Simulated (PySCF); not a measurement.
Input for PySCF: R-HF/3-21G on CH4S (SMILES CS), a point of a bond scan (R = 1.823 Å).

```python
from pyscf import gto, scf, dft, mp
from pyscf.data.elements import chemcore

mol = gto.M(
    atom='''
    C    -1.06958226   -0.43495700    0.07830718
    S     0.58509365    0.31876606   -0.05436129
    H    -1.21399815   -0.90357290    1.04944709
    H    -1.78307393    0.38050653   -0.02709364
    H    -1.24092581   -1.15563918   -0.71845383
    H     1.29399304   -0.81180946    0.09603796
    ''',
    basis='3-21g',
    charge=0, spin=0, verbose=3, max_memory=1800)
mf = scf.RHF(mol)
mf.conv_tol = 1e-8
mf.max_cycle = 100
mf.kernel()
if not mf.converged:
    mf = mf.newton().run(mf.mo_coeff, mf.mo_occ)
```

Q: Predict the final total energy.

A: -435.5243 hartree.
